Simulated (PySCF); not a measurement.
# Vertical ionisation energy: calculation against experiment

Computed at ωB97X-D3(BJ)/ma-def2-TZVP // PBE0-D3(BJ)/def2-SVP with PySCF (density fitting, grid level 2). ωB97X-D3(BJ) is ωB97X-V with D3(BJ) in place of VV10.

| molecule | computed / eV | measured / eV | difference |
| --- | --- | --- | --- |
| dimethylamine, `CNC` (C2H7N) | 8.93 | 8.94 | -0.01 |
| dimethyl disulfide, `CSSC` (C2H6S2) | 9.05 | 8.97 | 0.08 |
| cyclopropyl methyl ketone, `CC(=O)C1CC1` (C5H8O) | 9.52 | 9.48 | 0.04 |
| cyanoketene, `N#CC=C=O` (C3HNO) | 10.30 | 10.07 | 0.23 |
| isoxazole, `c1cnoc1` (C3H3NO) | 10.21 | 10.20 | 0.01 |
| `C=C=CC#N` (C4H3N) | 10.44 | 10.35 | 0.09 |
| cyclopropane, `C1CC1` (C3H6) | 10.93 | 10.57 | 0.36 |
| methanol, `CO` (CH4O) | 11.01 | 10.95 | 0.06 |
| methylene chloride, `ClCCl` (CH2Cl2) | 11.51 | 11.40 | 0.11 |
| trichlorogallium, `[Cl][Ga]([Cl])[Cl]` (Cl3Ga) | 12.19 | 11.96 | 0.23 |
| acetonitrile, `CC#N` (C2H3N) | 12.31 | 12.33 | -0.02 |

Measured values: NIST Chemistry WebBook, evaluated or the median of agreeing entries (photoelectron band maxima). Mean signed difference 0.11 eV, mean absolute 0.11 eV, over these rows.

Problem. What do calculation and experiment give for `[CH3][Al]([CH3])[Cl]` (C2H6AlCl)?

Solution. Computed 10.30 eV, measured 10.25 eV.

Cost: 12 timed runs behind this (inputs of 4 to 14 atoms) took 52 s to 17 min of wall time each (median 3.9 min), on one thread of various Arm Neoverse and Intel Xeon processors. The hosts were shared with other jobs, which can slow a run.
